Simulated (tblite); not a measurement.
# PO (SMILES O=[P]) at GFN1-xTB

Aim: the vertical doublet–quartet gap of PO at GFN1-xTB, from 2 runs. 

The calculation is run with tblite 0.8.0.

13 further runs of the same task are left out: 13 set aside as unsound or not needed.

### 1 The system as given

PO has 2 atoms, charge 0, and is taken as a doublet. SMILES: `O=[P]`. The coordinates come from a PBE0-D4/def2-TZVP relaxation.

Bond lengths: O1–P2 1.474 Å.

### 2 Energy and gradient at GFN1-xTB

Contents of job.py:

```python
# GFN1-xTB energy and gradient
import json
import numpy as np
from tblite.interface import Calculator

symbols = ["O", "P"]
numbers = np.array([8, 15])
positions = np.array([  # bohr
    [0.000000, 0.000000, -0.017858],
    [0.000000, 0.000000, 2.767579],
])

calc = Calculator("GFN1-xTB", numbers, positions, charge=0, uhf=1)
calc.set("verbosity", 0)
calc.set("accuracy", 0.1)
calc.add("spin-polarization", 1.0)
sp = calc.singlepoint()

print(f"E(total): {sp.get('energy') * 627.5095:.8f} kcal/mol")
eps = np.atleast_2d(sp.get("orbital-energies")) * 27.211386
occ = np.atleast_2d(sp.get("orbital-occupations"))
filled = occ.sum(axis=0) if eps.shape[0] == 1 else occ[0]
homo = np.nonzero(filled > 0.5)[0].max()
print(f"HOMO {eps[0, homo]:.4f} eV")
if homo + 1 < eps.shape[1]:
    print(f"LUMO {eps[0, homo + 1]:.4f} eV, gap {eps[0, homo + 1] - eps[0, homo]:.4f} eV")
mu = sp.get("dipole") * 2.541746
print(f"|mu|: {np.linalg.norm(mu):.4f} D, components " + " ".join(f"{c:.4f}" for c in mu))
q = sp.get("charges")
g = sp.get("gradient")
print("atom     charge      dE/dx        dE/dy        dE/dz   (Eh/bohr)")
for i, s in enumerate(symbols):
    print(f"{s:<2}{i + 1:<3} {q[i]:9.4f} {g[i, 0]:12.7f} {g[i, 1]:12.7f} {g[i, 2]:12.7f}")
print(f"gradient norm {np.linalg.norm(g):.6f} Eh/bohr")
out = {k: np.asarray(sp.get(k)).tolist() for k in ("energy", "gradient", "charges", "dipole", "orbital-energies", "orbital-occupations")}
out.update(symbols=symbols, positions=(positions * 0.529177210903).tolist())
json.dump(out, open("results.json", "w"))
```

The run is started by

```console
python job.py
```

Standard output:

```text
E(total): -4579.90261883 kcal/mol
HOMO -10.5882 eV
LUMO -10.5882 eV, gap 0.0000 eV
|mu|: 3.4687 D, components 0.0000 0.0000 3.4687
atom     charge      dE/dx        dE/dy        dE/dz   (Eh/bohr)
O 1     -0.3246    0.0000000   -0.0000000    0.0000580
P 2      0.3246   -0.0000000    0.0000000   -0.0000580
gradient norm 0.000082 Eh/bohr
```

Run time: 0.1 s. Hardware: 1 thread of Intel Xeon 6975P-C (Granite Rapids), shared host.

### 3 The quartet

Contents of run.py:

```python
import json
import numpy as np
from tblite.interface import Calculator
from tblite.interface import symbols_to_numbers

geometry = """
O      0.000000     0.000000    -0.009450
P      0.000000     0.000000     1.464540
"""
lines = [l.split() for l in geometry.strip().splitlines()]
symbols = [l[0] for l in lines]
numbers = np.array(symbols_to_numbers(symbols))
positions = np.array([l[1:4] for l in lines], float) / 0.5291772

tb = Calculator("GFN1-xTB", numbers, positions, charge=0, uhf=3)
tb.set("accuracy", 0.1)
tb.add("spin-polarization", 1.0)
res = tb.singlepoint()

print(f"E(total): {res.get('energy') * 27.211386:.8f} eV")
eps = np.atleast_2d(res.get("orbital-energies")) * 27.211386
occ = np.atleast_2d(res.get("orbital-occupations"))
filled = occ.sum(axis=0) if eps.shape[0] == 1 else occ[0]
homo = np.nonzero(filled > 0.5)[0].max()
print(f"HOMO {eps[0, homo]:.4f} eV")
if homo + 1 < eps.shape[1]:
    print(f"LUMO {eps[0, homo + 1]:.4f} eV, gap {eps[0, homo + 1] - eps[0, homo]:.4f} eV")
mu = res.get("dipole") * 2.541746
print(f"Dipole moment: {np.linalg.norm(mu):.4f} D, components " + " ".join(f"{c:.4f}" for c in mu))
q = res.get("charges")
g = res.get("gradient")
print("atom     charge      dE/dx        dE/dy        dE/dz   (Eh/bohr)")
for i, s in enumerate(symbols):
    print(f"{s:<2}{i + 1:<3} {q[i]:9.4f} {g[i, 0]:12.7f} {g[i, 1]:12.7f} {g[i, 2]:12.7f}")
print(f"gradient norm {np.linalg.norm(g):.6f} Eh/bohr")
out = {k: np.asarray(res.get(k)).tolist() for k in ("energy", "gradient", "charges", "dipole", "orbital-energies", "orbital-occupations")}
out.update(symbols=symbols, positions=(positions * 0.529177210903).tolist())
json.dump(out, open("results.json", "w"))
```

The run is started by

```console
python run.py
```

Standard output:

```text
------------------------------------------------------------
  cycle        total energy    energy error   density error
------------------------------------------------------------
      1     -6.931316625996  -6.9626643E+00   8.0758501E-01
      2     -6.933649654880  -2.3330289E-03   4.7427499E-01
      3     -6.946004404540  -1.2354750E-02   4.2275717E-01
      4     -7.134262764950  -1.8825836E-01   4.3821700E-02
      5     -7.134762805707  -5.0004076E-04   3.7427200E-02
      6     -7.135362639020  -5.9983331E-04   1.6851241E-03
      7     -7.135366615766  -3.9767463E-06   2.9961313E-04
      8     -7.135366611475   4.2910049E-09   7.3723728E-05
      9     -7.135366624306  -1.2831012E-08   4.2403136E-05
     10     -7.135366624840  -5.3433435E-10   7.1288938E-07
------------------------------------------------------------

 total:                                   0.001 sec
E(total): -194.16321548 eV
HOMO -10.6902 eV
LUMO -5.5580 eV, gap 5.1322 eV
Dipole moment: 2.1365 D, components 0.0000 -0.0000 2.1365
atom     charge      dE/dx        dE/dy        dE/dz   (Eh/bohr)
O 1     -0.2152   -0.0000000    0.0000000    0.0581216
P 2      0.2152    0.0000000   -0.0000000   -0.0581216
gradient norm 0.082196 Eh/bohr
```

Wall time 0.1 s (1 thread of Intel Xeon 6975P-C (Granite Rapids), shared host).

### 4 Outcome

Level: GFN1-xTB.

| quantity | value |
| --- | --- |
| doublet: total energy | -7.29854 Eh |
| doublet: dipole moment | 3.47 D |
| doublet: HOMO energy (as the program lists it) | -10.59 eV |
| doublet: LUMO energy (as the program lists it) | -10.59 eV |
| doublet: largest force on an atom | 0.003 eV/Å |
| quartet: total energy | -7.13537 Eh |
| quartet: dipole moment | 2.14 D |
| quartet: HOMO energy (as the program lists it) | -10.69 eV |
| quartet: LUMO energy (as the program lists it) | -5.56 eV |
| quartet: largest force on an atom | 2.989 eV/Å |
| vertical energy of the quartet above the doublet | 4.440 eV |

At this shape the quartet lies 4.44 eV (428 kJ/mol) above the doublet.
